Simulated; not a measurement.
Geometry (Å), basis def2-TZVPD:
```xyz
10

C      0.90053    -0.56669     0.03712
C      2.39178    -0.21072     0.02786
C      0.08456     0.71357     0.13061
H      0.69682    -1.19994     0.91006
H      0.69361    -1.20636    -0.84732
H      3.02622    -1.10472    -0.00016
Cl    -1.77224     0.11252    -0.02631
H      2.63937     0.39901    -0.84795
H      2.64612     0.37695     0.91395
H      0.16466     1.20536    -0.85484
```

Output of a run of the program:

```
Functional definition: BLYP
integrals: 0.12 GiB planned
1108 factors; their error is unknown
mean field: 0.96 GiB planned
mean field evaluation 1: about -15720.5411 eV, gradient 6.2e1 eV
mean field evaluation 2: about -15647.2906 eV, gradient 1.5e2 eV
mean field evaluation 4: about -15729.8289 eV, gradient 1.5e1 eV
mean field evaluation 8: about -15730.3979 eV, gradient 1.0e-1 eV
mean field evaluation 16: about -15730.3511 eV, gradient 1.2e-3 eV
mean field -15730.35111420 eV, -578.0797410317 hartree, gradient 1.0e-5 eV, S^2 0.000000; 0 other end points of the search recorded, 0 dependent functions left out
the calculation of the forces begins
reference -15730.35149663 eV, -578.0797550860 hartree; 21, 21 occupied and 190, 190 virtual orbitals, 1108 factors
Total energy: -15730.35149663 eV, -578.0797550860 hartree
Atom 0 at     0.900525    -0.566686     0.037123 Å, force    -0.001019     0.030886     0.125168 eV/Å
Atom 1 at     2.391784    -0.210724     0.027860 Å, force     0.110312    -0.003098    -0.012772 eV/Å
Atom 2 at     0.084562     0.713566     0.130614 Å, force    -0.046848     0.053023     0.058560 eV/Å
Atom 3 at     0.696820    -1.199936     0.910062 Å, force    -0.041438    -0.130750     0.155756 eV/Å
Atom 4 at     0.693609    -1.206361    -0.847315 Å, force    -0.052636    -0.142895    -0.222633 eV/Å
Atom 5 at     3.026219    -1.104724    -0.000159 Å, force     0.126308    -0.174576    -0.007523 eV/Å
Atom 6 at    -1.772237     0.112515    -0.026314 Å, force    -0.258250     0.001076     0.017580 eV/Å
Atom 7 at     2.639367     0.399015    -0.847952 Å, force     0.072894     0.120576    -0.170623 eV/Å
Atom 8 at     2.646121     0.376952     0.913952 Å, force     0.078271     0.120459     0.186753 eV/Å
Atom 9 at     0.164657     1.205364    -0.854838 Å, force     0.012406     0.125299    -0.130266 eV/Å
Dipole moment:     0.517915    -0.398322    -0.223915 e Å
```

Task: Write an input that produces this run.

Result: Several could match; the one computed here: 
Input:
```yaml
crystal:
  periodic: [false, false, false]
  atoms:
    - {symbol: C, position_ang: [0.90052546, -0.56668612, 0.03712340]}
    - {symbol: C, position_ang: [2.39178388, -0.21072444, 0.02785972]}
    - {symbol: C, position_ang: [0.08456244, 0.71356583, 0.13061417]}
    - {symbol: H, position_ang: [0.69681967, -1.19993557, 0.91006203]}
    - {symbol: H, position_ang: [0.69360926, -1.20636106, -0.84731521]}
    - {symbol: H, position_ang: [3.02621860, -1.10472435, -0.00015858]}
    - {symbol: Cl, position_ang: [-1.77223671, 0.11251524, -0.02631381]}
    - {symbol: H, position_ang: [2.63936733, 0.39901487, -0.84795219]}
    - {symbol: H, position_ang: [2.64612132, 0.37695155, 0.91395249]}
    - {symbol: H, position_ang: [0.16465716, 1.20536388, -0.85483764]}
basis:
  gaussian:
    orbitals: def2-TZVPD
hamiltonian:
  xc: {name: BLYP}
total_charge: -1
output: {forces: true}
```
